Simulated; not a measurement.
in.yaml

```yaml
crystal:
  periodic: [false, false, false]
  atoms:
    - {symbol: Ge, position_ang: [0.000000, 0.000000, 1.554600]}
    - {symbol: N, position_ang: [0.000000, 0.000000, -0.182700]}
    - {symbol: O, position_ang: [0.000000, 0.000000, -1.371900]}
basis:
  gaussian: {orbitals: cc-pVDZ}
magnetization: {spin_polarized: false, initial_magnetization: 1}
correlation: {method: sc_nevpt2, electrons: outside_noble_gas, active_space: {window: {electrons: 3, orbitals: 2}}}
```

```sh
$ dft run in.yaml --threads 1 --pin off --events-out ev --progress --plain --max-ram 2393MiB
```

**Question.** Roughly how long does this take on 1 thread of Intel Xeon Platinum 8259CL, shared host, and how much host memory?

**Answer.** 14 s wall and 0.17 GiB.

```
594 factors; integrals over basis functions are off by at most 1.4e-3 eV
mean field evaluation 1: about -59986.5793 eV, gradient 2.3e1 eV
mean field evaluation 2: about -59986.6348 eV, gradient 2.3e1 eV
mean field evaluation 4: about -59988.2441 eV, gradient 2.9e0 eV
mean field evaluation 8: about -59988.3118 eV, gradient 9.7e-1 eV
mean field evaluation 16: about -59988.3840 eV, gradient 1.6e-2 eV
mean field evaluation 32: about -59988.3840 eV, gradient 1.2e-3 eV
mean field evaluation 64: about -59987.1960 eV, gradient 1.7e1 eV
mean field evaluation 96: about -59985.8709 eV, gradient 1.0e-3 eV
mean field evaluation 128: about -59984.7275 eV, gradient 2.1e1 eV
mean field -59988.38401396 eV, -2204.5324509260 hartree, gradient 2.2e-6 eV, S^2 0.750000; 7 other end points of the search recorded, 0 dependent functions left out
reference -59988.38401396 eV, -2204.5324509260 hartree; 24, 23 occupied and 31, 32 virtual orbitals, 594 factors
state -59988.38401396 eV, -2204.5324509260 hartree
state -59988.38401396 eV, -2204.5324509260 hartree; corrected -60000.09880623 eV, -2204.9629616011 hartree
WARN: 1 active orbitals are nearly empty or full. The corrections depend on them more than the energy does, and are more stable in an active space without them
Total energy: -60000.09880623 eV, -2204.9629616011 hartree
```

The active space holds one configuration alone, so it describes no static correlation.

Natural occupations: 2.0000 1.0000.
